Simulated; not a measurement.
Input for the program: R-SVWN5/def2-TZVPPD on CH3Cl (SMILES CCl) with ghost functions. Files ending in .json are basis or fitting sets from the Basis Set Exchange.

Input:
```yaml
crystal:
  periodic: [false, false, false]
  atoms:
    - {symbol: C, position_ang: [0.54166539, -0.45954345, 1.10028371]}
    - {symbol: Cl, position_ang: [-1.00396213, 0.40608183, 1.41868456]}
    - {symbol: H, position_ang: [0.30404854, -1.39275859, 0.59959812]}
    - {symbol: H, position_ang: [1.15361952, 0.17352821, 0.46564768]}
    - {symbol: H, position_ang: [1.02877986, -0.64237881, 2.05279912]}
basis:
  gaussian:
    orbitals: def2-TZVPPD.json
    ghost_atoms:
      - {symbol: C, position_ang: [0.01579818, 0.11157820, 4.61020000]}
      - {symbol: N, position_ang: [1.02448437, -0.42843449, 4.68159111]}
      - {symbol: H, position_ang: [-0.92177482, 0.61162642, 4.52077148]}
hamiltonian:
  xc: {name: SVWN5}
scf: {lower_state_search: off}
```

Program output:

```
WARN dft: RAYON_NUM_THREADS=1 ignored (pool sized by the plan → 1); use --threads N
Functional definition: SVWN5
these checks for a lower state are left out or cut short: stability, starts, cluster_reference, orbital_swaps, neighbouring_geometries, increment
integrals: 0.13 GiB planned
1060 factors; their error is unknown
mean field: 0.97 GiB planned
mean field evaluation 1: about -13552.0176 eV, gradient 5.4e1 eV
mean field evaluation 2: about -13540.9881 eV, gradient 7.9e1 eV
mean field evaluation 4: about -13558.4920 eV, gradient 4.0e0 eV
mean field evaluation 8: about -13558.5253 eV, gradient 3.3e-2 eV
mean field evaluation 16: about -13558.5054 eV, gradient 1.3e-5 eV
mean field -13558.50537091 eV, -498.2658820960 hartree, gradient 3.2e-6 eV, S^2 0.000000; 0 other end points of the search recorded, 0 dependent functions left out
reference -13558.50542217 eV, -498.2658839796 hartree; 13, 13 occupied and 217, 217 virtual orbitals, 1060 factors
Total energy: -13558.50542217 eV, -498.2658839796 hartree
Checks for a lower state left out: stability, starts, cluster_reference, orbital_swaps, neighbouring_geometries, increment
```

The run converged.

Cost: roughly 2.4 core-seconds.
